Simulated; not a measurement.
Input:

Input:
```yaml
crystal:
  periodic: [false, false, false]
  atoms:
    - {symbol: P, position_ang: [-0.07023712, 0.00692197, 0.01777448]}
    - {symbol: H, position_ang: [0.04480899, 1.54454469, 0.08074098]}
    - {symbol: H, position_ang: [1.29167634, -0.12729666, -0.32687660]}
    - {symbol: H, position_ang: [-0.28292848, -1.52107766, -0.02048154]}
basis:
  gaussian:
    orbitals: STO-3G
hamiltonian:
  xc: {name: PBE0}
magnetization: {spin_polarized: true, initial_magnetization: 2}
```

### Question
Which total energy does the run end on?

### Answer
-338.95798 Eh (PBE0/STO-3G). The basis has 12 functions.
